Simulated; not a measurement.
**C²⁺ in [He] 3d2: an all-electron calculation**

Wanted: eigenvalues, radial structure and energy terms of the carbon ion C2+.

The numbers are computed with a radial shooting solver on a logarithmic mesh, Libxc functionals (scalar-relativistic Kohn-Sham, PBE, spin-unpolarised, spherical densities, finite nucleus), except any that are marked as measured or tabulated.

**1. The atom as given**

```
element            : carbon (Z = 6)
charge             : +2
electrons          : 4
configuration      : [He] 3d2
nuclear rms radius : 2.4702 fm
```

Outer shells as boxes (Hund's rule):

C²⁺
```
[He] core
3d [↑ ][↑ ][  ][  ][  ]
```

In the logs a row gives level, spin channel, occupation and eigenvalue; Etot, Ekin, Encl (electron-nucleus), Eh (Hartree) and Exc are energies, all in hartree; err is the last residual, it the number of iterations.

**2. The calculation**

Input:

```text
Z 6
configuration [He] 3d2
relativity scalar-relativistic
functional pbe,pbe
spin unpolarised
nucleus finite rms 2.4702 fm
c 137.035999084
```

The program printed:

```text
1s      1   2.0000         -12.33798102
3d      1   2.0000          -0.48427448
Etot -33.85158443192443
Ekin 33.809161404986256
Encl -73.08423324410745
Eh 9.275677838159302
Exc -3.8521904309625397
err 6.909330983316936e-10
it 13
```

**3. Shells**

From the orbitals of this run (lengths in bohr):

```csv
level,occupation,energy (eV),<r>,outermost maximum (interpolated),90 % within,nodes
1s,2,-335.73,0.2681,0.173,0.481,0
3d,2,-13.178,2.908,2.46,4.43,0
```

Radial density 4πr²ρ:

```csv
r (bohr),4πr²ρ (e/bohr)
0.00837,0.09900
0.0117,0.1861
0.0164,0.3442
0.0229,0.6227
0.0321,1.092
0.0449,1.833
0.0628,2.896
0.0879,4.210
0.123,5.454
0.172,6.032
0.241,5.376
0.340,3.514
0.476,1.543
0.666,0.4126
0.931,0.1476
1.30,0.2981
1.82,0.6019
2.55,0.7562
3.57,0.4826
5.00,0.1250
6.99,0.009971
```

Radial Coulomb (F) and exchange (G) integrals, eV:

```csv
integral,shells,value
F0,"3d, 3d",8.463
F2,"3d, 3d",4.405
F4,"3d, 3d",2.858
F0,"3d, 1s",11.032
G2,"3d, 1s",0.029
F0,"1s, 1s",95.676
```

X-ray form factor f at sin θ/λ (1/Å): 0.05: 3.67, 0.15: 2.33, 0.25: 1.86, 0.4: 1.76, 0.6: 1.57, 1: 1.10, 1.5: 0.63.

**4. What came out**

| quantity | value |
| --- | --- |
| total energy | -33.85158 hartree |
| exchange-correlation share of it | 11.38 % |
| −T/E | 0.9987 |
| highest occupied level | 3d, -13.178 eV |
| most extended occupied level | 3d, <r> = 2.91 bohr |
| radius at density 0.001 e/bohr³ | 4.38 bohr |
| maxima of the radial density | 2 |

What this shows: 2 principal shells are occupied and 2 maxima appear in the radial density. This is not the tabulated ground configuration, so its levels and sizes aren't those of the ground state, and no measured value stands beside it.

The run behind this needed 0.04 s of wall time on one thread (processor not recorded).
